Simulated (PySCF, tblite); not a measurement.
# C4H7ClO: Lewis adducts

What do calculations give for the Lewis adducts of C4H7ClO (`CC(=O)CCCl`)?

Computed with tblite 0.8.0 and PySCF 2.14.0 and routines of our own; the level stands in each step. Atoms count from 0.

## 1. The system as given

13 atoms, charge 0, multiplicity 1; geometry from: start built from the parent or by distance geometry.

## 2. Geometry optimisation with GFN2-xTB

What the job is given:

```
{"job": {"kind": "relax", "xc": "GFN2-xTB", "basis": "xTB"}, "charge": 0, "multiplicity": 1}
C     -2.002400    -0.083700    -0.133400
C     -0.670700    -0.285700    -0.764200
O     -0.513200    -0.898200    -1.806100
C      0.516900     0.273700     0.006900
C      1.821200    -0.028400    -0.682300
Cl     3.180500     0.636700     0.226300
H     -2.786800    -0.512300    -0.780200
H     -2.047400    -0.549000     0.857600
H     -2.201400     0.987000    -0.033300
H      0.363400     1.336200     0.147200
H      0.516500    -0.207200     1.014100
H      1.983600    -1.106500    -0.811200
H      1.830900     0.438300    -1.669900
```

On the command line:

```bash
OMP_NUM_THREADS=1 python redox_run.py task.json out
```

This one command runs all jobs of the session in turn.

Log:

```text
step      E/eV     max force
  0    -564.28172    1.482
  1    -564.30715    1.566
  2    -564.32280    0.381
  3    -564.32591    0.184
  4    -564.32790    0.091
  5    -564.32869    0.079
  6    -564.32903    0.052
  7    -564.32924    0.035
  8    -564.32933    0.021
  9    -564.32940    0.023
 10    -564.32951    0.040
 11    -564.32965    0.054
 12    -564.32980    0.047
 13    -564.32990    0.025
 14    -564.32997    0.026
 15    -564.33003    0.028
 16    -564.33011    0.040
 17    -564.33018    0.034
 18    -564.33024    0.017
 19    -564.33028    0.017
 20    -564.33031    0.018
 21    -564.33035    0.016
 22    -564.33037    0.011
 23    -564.33039    0.009
 24    -564.30544    0.774
 25    -564.32346    0.361
 26    -564.32956    0.234
 27    -564.33030    0.147
 28    -564.33070    0.063
 29    -564.33079    0.031
 30    -564.33087    0.025
 31    -564.33089    0.021
 32    -564.33092    0.011
 33    -564.33093    0.008
```

Step by step: (not every step is listed) (the energy doesn't fall at every step)

| step | energy from step 0 (eV) | largest force (eV/Å) |
| --- | --- | --- |
| 0 | 0.0000 | 1.4822 |
| 1 | -0.0254 | 1.5658 |
| 2 | -0.0411 | 0.3812 |
| 3 | -0.0442 | 0.1840 |
| 4 | -0.0462 | 0.0906 |
| 5 | -0.0470 | 0.0793 |
| 6 | -0.0473 | 0.0522 |
| 7 | -0.0475 | 0.0351 |
| 8 | -0.0476 | 0.0215 |
| 10 | -0.0478 | 0.0403 |
| 12 | -0.0481 | 0.0470 |
| 14 | -0.0483 | 0.0257 |
| 16 | -0.0484 | 0.0398 |
| 18 | -0.0485 | 0.0174 |
| 20 | -0.0486 | 0.0182 |
| 22 | -0.0487 | 0.0110 |
| 24 | -0.0237 | 0.7739 |
| 26 | -0.0478 | 0.2339 |
| 28 | -0.0490 | 0.0630 |
| 29 | -0.0491 | 0.0312 |
| 30 | -0.0492 | 0.0248 |
| 31 | -0.0492 | 0.0214 |
| 32 | -0.0492 | 0.0110 |
| 33 | -0.0492 | 0.0083 |

Distances of close pairs at the start and the end, largest changes first:

| bond | before (Å) | after (Å) | change (Å) |
| --- | --- | --- | --- |
| C3–H10 | 1.116 | 1.093 | -0.023 |
| C0–C1 | 1.487 | 1.507 | +0.019 |
| C4–Cl5 | 1.765 | 1.783 | +0.018 |
| C0–H6 | 1.103 | 1.086 | -0.017 |
| C1–O2 | 1.219 | 1.203 | -0.016 |
| C3–C4 | 1.506 | 1.519 | +0.013 |
| C3–H9 | 1.083 | 1.092 | +0.009 |
| C0–H7 | 1.096 | 1.087 | -0.009 |

The end geometry stands in the next job.

## 3. Vibrational analysis with GFN2-xTB

What the job is given:

```
{"job": {"kind": "ir", "xc": "GFN2-xTB", "basis": "xTB"}, "charge": 0, "multiplicity": 1}
C     -2.011622    -0.054212    -0.149486
C     -0.666511    -0.325591    -0.771248
O     -0.530179    -0.907018    -1.815561
C      0.507968     0.210803     0.029288
C      1.818598     0.014872    -0.713362
Cl     3.179553     0.641689     0.253037
H     -2.778824    -0.630748    -0.658651
H     -2.006037    -0.294697     0.910082
H     -2.242283     1.004470    -0.254337
H      0.342408     1.269606     0.239692
H      0.539803    -0.311377     0.988774
H      2.008108    -1.041830    -0.898847
H      1.816421     0.552778    -1.660860
```

Log:

```text
mode    cm-1     km/mol
  1      37.1      3.12
  2      71.1      4.34
  3      81.0      0.28
  4     144.1      8.52
  5     264.8      1.25
  6     388.0      3.45
  7     479.1      0.17
  8     571.6      7.92
  9     746.5     11.51
 10     756.8      7.75
 11     872.8      3.32
 12     898.2      4.74
 13     982.8     12.35
 14    1020.9     14.37
 15    1087.6      0.22
 16    1104.7      6.72
 17    1148.6    126.11
 18    1225.5     12.11
 19    1233.5      1.26
 20    1300.2    116.19
 21    1369.5     36.56
 22    1432.3      8.74
 23    1444.7      4.32
 24    1450.1     12.59
 25    1458.0     10.54
 26    1779.5    305.02
 27    2966.6      3.35
 28    2982.1      4.64
 29    2994.9      3.41
 30    2998.4      2.96
 31    3023.9      5.92
 32    3046.0      7.69
 33    3062.7     10.73
ZPE 265.712  H(298)-E 288.241  G(298)-E 180.707 kJ/mol  S 360.67 J/(mol K)
```

Which atoms move in the most intense modes:

| cm⁻¹ | km/mol | atoms |
| --- | --- | --- |
| 983 | 12.3 | C0 26 %, H7 25 %, C1 14 % |
| 1021 | 14.4 | H12 16 %, H11 15 %, C1 15 %, H8 10 % |
| 1149 | 126.1 | C1 43 %, H6 18 %, C0 12 % |
| 1226 | 12.1 | H11 41 %, H12 23 %, C4 10 % |
| 1300 | 116.2 | C3 28 %, H9 24 %, H10 20 % |
| 1370 | 36.6 | H8 30 %, H7 28 %, H6 21 %, C0 20 % |
| 1450 | 12.6 | H8 28 %, H7 27 %, H6 12 % |
| 1780 | 305.0 | C1 62 %, O2 37 % |

## 4. Geometry optimisation at PBE0-D3(BJ)/ma-def2-SVP

The job, as its differences from that of step 3:

```diff
@@ -1,2 +1,2 @@
-{"job": {"kind": "ir", "xc": "GFN2-xTB", "basis": "xTB"}, "charge": 0, "multiplicity": 1}
+{"job": {"xc": "PBE0", "basis": "ma-def2-SVP", "d3": "d3bj", "grid": 1, "kind": "geom"}, "charge": 0, "multiplicity": 1}
 C     -2.011622    -0.054212    -0.149486
```

Log:

```text
step   0  E = -691.35350297  max force = 0.016902
step   1  E = -691.35452718  max force = 0.002956
step   2  E = -691.35455315  max force = 0.000175
step   3  E = -691.35455172  max force = 0.000336
optimisation converged
```

Run time: 18 s. Hardware: 1 thread of Intel Xeon 6975P-C, shared host; peak memory 0.55 GiB.

The steps of the relaxation:

| step | energy from step 0 (eV) | largest force component (eV/Å) |
| --- | --- | --- |
| 0 | 0.0000 | 0.8691 |
| 1 | -0.0279 | 0.1520 |
| 2 | -0.0286 | 0.0090 |
| 3 | -0.0285 | 0.0173 |

Close pairs (by a distance rule), those that changed most:

| bond | before (Å) | after (Å) | change (Å) |
| --- | --- | --- | --- |
| C0–H7 | 1.087 | 1.100 | +0.014 |
| C0–H8 | 1.089 | 1.102 | +0.014 |
| C3–H10 | 1.093 | 1.104 | +0.011 |
| C3–H9 | 1.092 | 1.103 | +0.011 |
| C0–H6 | 1.086 | 1.097 | +0.011 |
| C4–Cl5 | 1.783 | 1.792 | +0.009 |
| C3–C4 | 1.519 | 1.511 | -0.008 |
| C4–H12 | 1.090 | 1.097 | +0.008 |

The next job starts from the end point, and lists it.

| at the end point | value |
| --- | --- |
| point group (found at 0.08 Å tolerance) | C1 |
| rotational constants (GHz, main isotopes) | 8.537, 1.165, 1.045 |
| dipole moment (D) | 2.85 |

## 5. Harmonic vibrations (C₄H₇ClO): PBE0-D3(BJ)/ma-def2-SVP

What the job is given:

```
{"job": {"xc": "PBE0", "basis": "ma-def2-SVP", "d3": "d3bj", "grid": 2, "kind": "hessian"}, "charge": 0, "multiplicity": 1}
C     -2.022757    -0.084358    -0.139675
C     -0.663796    -0.341358    -0.735561
O     -0.518050    -0.953807    -1.768318
C      0.522152     0.220935     0.021655
C      1.820809     0.042381    -0.729775
Cl     3.196513     0.713879     0.202014
H     -2.780709    -0.684698    -0.657881
H     -2.034624    -0.303598     0.938639
H     -2.271406     0.983474    -0.253503
H      0.336509     1.285208     0.244577
H      0.569655    -0.279078     1.004745
H      2.037045    -1.016596    -0.914566
H      1.801534     0.559804    -1.696959
```

Log:

```text
coarse grid: 11400 points
cycle   1  E = -691.1500069773  dE =  6.026e-01  |g| = 7.435e-01  |ddm| = 4.183e+00
cycle   2  E = -690.7775879785  dE =  3.724e-01  |g| = 1.558e+00  |ddm| = 3.540e+00
cycle   3  E = -691.2653161959  dE = -4.877e-01  |g| = 1.312e-01  |ddm| = 2.947e+00
cycle   4  E = -691.2691115035  dE = -3.795e-03  |g| = 4.846e-02  |ddm| = 2.050e-01
cycle   5  E = -691.2696506604  dE = -5.392e-04  |g| = 9.764e-03  |ddm| = 7.308e-02
cycle   6  E = -691.2696716278  dE = -2.097e-05  |g| = 3.366e-03  |ddm| = 1.465e-02
cycle   7  E = -691.2696740708  dE = -2.443e-06  |g| = 1.020e-03  |ddm| = 6.672e-03
final grid: 105392 points
cycle   8  E = -691.3545299482  dE = -1.073e-05  |g| = 1.140e-02  |ddm| = 4.921e-02
cycle   9  E = -691.3544618637  dE =  6.808e-05  |g| = 2.172e-02  |ddm| = 3.446e-02
cycle  10  E = -691.3545568098  dE = -9.495e-05  |g| = 2.056e-03  |ddm| = 2.466e-02
cycle  11  E = -691.3545577493  dE = -9.395e-07  |g| = 2.416e-04  |ddm| = 2.601e-03
cycle  12  E = -691.3545577636  dE = -1.431e-08  |g| = 8.179e-05  |ddm| = 7.126e-04
cycle  13  E = -691.3545577652  dE = -1.624e-09  |g| = 2.026e-05  |ddm| = 1.414e-04
cycle  14  E = -691.3545577653  dE = -1.075e-10  |g| = 3.368e-06  |ddm| = 4.540e-05
cycle  15  E = -691.3545577653  dE = -1.592e-12  |g| = 8.806e-07  |ddm| = 7.532e-06
converged SCF energy = -691.3545577653

mode    cm-1
  1      46.3
  2      88.6
  3      93.3
  4     154.8
  5     281.5
  6     398.7
  7     476.6
  8     589.9
  9     737.0
 10     768.5
 11     861.6
 12     899.2
 13     966.8
 14    1049.9
 15    1105.6
 16    1156.9
 17    1173.4
 18    1273.9
 19    1285.8
 20    1357.5
 21    1392.2
 22    1426.0
 23    1436.8
 24    1446.8
 25    1466.9
 26    1845.1
 27    3061.3
 28    3068.6
 29    3116.9
 30    3131.6
 31    3152.9
 32    3200.4
 33    3205.5
ZPE 273.447  H(298)-E 295.569  G(298)-E 188.962 kJ/mol  S 357.56 J/(mol K)
```

It took 4.1 min on 1 thread of Intel Xeon 6975P-C, shared host; peak memory 2.1 GiB.

Zero-point energy 273.45 kJ/mol (xTB gave 265.71).

## 6. Single point (C₄H₇ClO): wB97X-D3(BJ)/ma-def2-TZVP

Geometry: PBE0-D3(BJ)/ma-def2-SVP.

The job, as its differences from that of step 5:

```diff
@@ -1,2 +1,2 @@
-{"job": {"xc": "PBE0", "basis": "ma-def2-SVP", "d3": "d3bj", "grid": 2, "kind": "hessian"}, "charge": 0, "multiplicity": 1}
+{"job": {"kind": "sp", "xc": "wB97X", "basis": "ma-def2-TZVP", "d3": "d3bj", "grid": 2}, "charge": 0, "multiplicity": 1}
 C     -2.022757    -0.084358    -0.139675
```

Log:

```text
coarse grid: 11400 points
cycle   1  E = -692.1273680584  dE =  8.720e-01  |g| = 8.629e-01  |ddm| = 2.602e+00
cycle   2  E = -692.0095572821  dE =  1.178e-01  |g| = 1.262e+00  |ddm| = 1.708e+00
cycle   3  E = -692.2882951999  dE = -2.787e-01  |g| = 7.520e-02  |ddm| = 1.077e+00
cycle   4  E = -692.2894610241  dE = -1.166e-03  |g| = 4.576e-02  |ddm| = 1.191e-01
cycle   5  E = -692.2899404558  dE = -4.794e-04  |g| = 8.939e-03  |ddm| = 5.757e-02
cycle   6  E = -692.2899730661  dE = -3.261e-05  |g| = 3.075e-03  |ddm| = 2.504e-02
cycle   7  E = -692.2899768270  dE = -3.761e-06  |g| = 1.106e-03  |ddm| = 8.714e-03
final grid: 105392 points
cycle   8  E = -692.2768029821  dE = -4.944e-05  |g| = 6.659e-03  |ddm| = 5.963e-02
cycle   9  E = -692.2768018573  dE =  1.125e-06  |g| = 6.583e-03  |ddm| = 8.828e-03
cycle  10  E = -692.2768085625  dE = -6.705e-06  |g| = 1.360e-03  |ddm| = 4.710e-03
cycle  11  E = -692.2768088457  dE = -2.832e-07  |g| = 1.532e-04  |ddm| = 9.506e-04
cycle  12  E = -692.2768088521  dE = -6.356e-09  |g| = 5.460e-05  |ddm| = 3.269e-04
converged SCF energy = -692.2768088521
```

Wall time 9.8 s (1 thread of Intel Xeon 6975P-C, shared host); peak memory 1.1 GiB.

## 7. Optimising the geometry with GFN2-xTB

This step treats C4H8ClO−, `C[C@@H]([O-])CCCl`.

What the job is given:

```
{"job": {"kind": "relax", "xc": "GFN2-xTB", "basis": "xTB"}, "charge": -1, "multiplicity": 1}
C     -2.006500    -0.090500    -0.145000
C     -0.674500    -0.332700    -0.758600
O     -0.500600    -0.961400    -1.765100
C      0.519700     0.235600     0.001100
C      1.817600     0.038500    -0.718400
Cl     3.185500     0.712200     0.193200
H     -2.780300    -0.678900    -0.668900
H     -2.023200    -0.294600     0.943700
H     -2.262400     0.976600    -0.254700
H      0.327200     1.282500     0.249900
H      0.562700    -0.283000     0.997900
H      2.028600    -1.023300    -0.914700
H      1.790400     0.562100    -1.680400
H     -0.555900    -1.312000    -0.227600
```

Log:

```text
step      E/eV     max force
  0    -579.81756   14.484
  1    -581.69676    5.728
  2    -582.25526    3.273
  3    -582.83565    1.431
  4    -582.90559    1.096
  5    -583.04986    0.802
  6    -583.08328    0.672
  7    -583.13847    0.510
  8    -583.16565    0.497
  9    -583.20252    0.381
 10    -583.21590    0.291
 11    -583.22351    0.228
 12    -583.22900    0.238
 13    -583.23367    0.189
 14    -583.23636    0.135
 15    -583.23860    0.158
 16    -583.24093    0.166
 17    -583.24363    0.155
 18    -583.24624    0.116
 19    -583.24847    0.101
 20    -583.25038    0.131
 21    -583.25218    0.147
 22    -583.25390    0.112
 23    -583.25565    0.139
 24    -583.25774    0.147
 25    -583.26026    0.151
 26    -583.26278    0.157
 27    -583.26488    0.114
 28    -583.26671    0.120
 29    -583.26874    0.126
 30    -583.27123    0.173
 31    -583.27410    0.159
 32    -583.27725    0.151
 33    -583.28062    0.148
 34    -583.28390    0.147
 35    -583.28651    0.137
 36    -583.28839    0.101
 37    -583.29002    0.095
 38    -583.29160    0.105
 39    -583.29275    0.097
 40    -583.29333    0.051
 41    -583.29357    0.043
 42    -583.29372    0.034
 43    -583.29387    0.041
 44    -583.29402    0.028
 45    -583.29414    0.031
 46    -583.29428    0.032
 47    -583.29446    0.042
 48    -583.29463    0.040
 49    -583.29480    0.043
 50    -583.29500    0.045
 51    -583.29531    0.050
 52    -583.29578    0.070
 53    -583.29636    0.072
 54    -583.29694    0.054
 55    -583.29740    0.051
 56    -583.29779    0.052
 57    -583.29823    0.056
 58    -583.29865    0.041
 59    -583.29892    0.040
 60    -583.29909    0.040
 61    -583.29924    0.038
 62    -583.29934    0.030
 63    -583.29939    0.015
 64    -583.29942    0.017
 65    -583.29945    0.017
 66    -583.29950    0.024
 67    -583.29955    0.018
 68    -583.29959    0.015
 69    -583.29963    0.017
 70    -583.29966    0.019
 71    -583.29971    0.020
 72    -583.29976    0.017
 73    -583.29980    0.018
 74    -583.29985    0.022
 75    -583.29991    0.027
 76    -583.29996    0.019
 77    -583.30001    0.016
 78    -583.30004    0.012
 79    -583.30007    0.016
 80    -583.30009    0.013
 81    -583.30010    0.007
```

Along the way: (not every step is listed)

| step | energy from step 0 (eV) | largest force (eV/Å) |
| --- | --- | --- |
| 0 | 0.0000 | 14.4843 |
| 1 | -1.8792 | 5.7281 |
| 2 | -2.4377 | 3.2734 |
| 3 | -3.0181 | 1.4310 |
| 4 | -3.0880 | 1.0960 |
| 5 | -3.2323 | 0.8025 |
| 6 | -3.2657 | 0.6718 |
| 7 | -3.3209 | 0.5102 |
| 8 | -3.3481 | 0.4967 |
| 14 | -3.4188 | 0.1354 |
| 20 | -3.4328 | 0.1315 |
| 26 | -3.4452 | 0.1566 |
| 32 | -3.4597 | 0.1513 |
| 38 | -3.4740 | 0.1052 |
| 44 | -3.4765 | 0.0277 |
| 50 | -3.4774 | 0.0448 |
| 56 | -3.4802 | 0.0523 |
| 62 | -3.4818 | 0.0300 |
| 68 | -3.4820 | 0.0146 |
| 74 | -3.4823 | 0.0219 |
| 76 | -3.4824 | 0.0191 |
| 77 | -3.4825 | 0.0159 |
| 78 | -3.4825 | 0.0115 |
| 79 | -3.4825 | 0.0161 |
| 80 | -3.4825 | 0.0130 |
| 81 | -3.4825 | 0.0067 |

Close pairs (by a distance rule), those that changed most:

| bond | before (Å) | after (Å) | change (Å) |
| --- | --- | --- | --- |
| C1–C3 | 1.525 | 1.622 | +0.097 |
| C1–O2 | 1.199 | 1.292 | +0.092 |
| C0–C1 | 1.486 | 1.571 | +0.085 |
| C1–H13 | 1.120 | 1.155 | +0.035 |
| C4–Cl5 | 1.777 | 1.808 | +0.031 |
| C3–H10 | 1.124 | 1.093 | -0.031 |
| C0–H7 | 1.108 | 1.092 | -0.016 |
| C0–H6 | 1.104 | 1.089 | -0.016 |

The end geometry stands in the next job.

## 8. Vibrational analysis with GFN2-xTB

What the job is given:

```
{"job": {"kind": "ir", "xc": "GFN2-xTB", "basis": "xTB"}, "charge": -1, "multiplicity": 1}
C     -1.990193    -0.122379    -0.073656
C     -0.646855    -0.509864    -0.790182
O     -0.606259    -0.284532    -2.061406
C      0.501216     0.268484     0.050807
C      1.798142    -0.062760    -0.605024
Cl     3.201867     0.881662     0.031589
H     -2.806406    -0.675512    -0.535004
H     -1.959804    -0.352721     0.992965
H     -2.178395     0.941429    -0.208079
H      0.297674     1.338325    -0.021477
H      0.481098    -0.038107     1.100075
H      2.074921    -1.107776    -0.463365
H      1.732583     0.167812    -1.668611
H     -0.471423    -1.612854    -0.496335
```

Log:

```text
mode    cm-1     km/mol
  1      66.1      4.10
  2     108.4      9.69
  3     141.0      6.56
  4     201.8      1.63
  5     227.5      5.33
  6     359.9     13.31
  7     466.0      7.79
  8     509.2      8.33
  9     657.9     70.27
 10     725.6    129.15
 11     796.6      6.40
 12     857.2     42.18
 13     925.7      6.97
 14    1006.9    144.50
 15    1025.4     39.12
 16    1095.4     43.86
 17    1110.1     43.16
 18    1196.7     20.96
 19    1217.6    144.56
 20    1255.5     49.92
 21    1288.1    135.95
 22    1301.7    177.69
 23    1350.8      9.47
 24    1380.9    158.32
 25    1438.4      1.88
 26    1482.6      1.57
 27    1497.2      4.11
 28    1515.4      2.19
 29    2173.9    528.97
 30    2932.4     33.32
 31    2952.4    167.35
 32    2971.9      6.73
 33    2982.0     41.45
 34    2987.0      8.26
 35    3003.1    111.49
 36    3011.6     70.39
ZPE 288.419  H(298)-E 310.743  G(298)-E 204.242 kJ/mol  S 357.21 J/(mol K)
```

Which atoms move in the most intense modes:

| cm⁻¹ | km/mol | atoms |
| --- | --- | --- |
| 726 | 129.2 | C3 41 %, C1 27 %, H10 12 % |
| 1007 | 144.5 | H6 22 %, H7 16 %, C1 15 %, C0 12 % |
| 1218 | 144.6 | H12 32 %, H10 20 %, H11 10 % |
| 1288 | 135.9 | H13 50 %, C1 18 %, O2 10 % |
| 1302 | 177.7 | H13 35 %, C1 28 %, O2 21 % |
| 1381 | 158.3 | H13 76 %, C1 15 % |
| 2174 | 529.0 | H13 95 % |
| 2952 | 167.3 | H7 86 % |

(Part 1 of 4 ends here.)
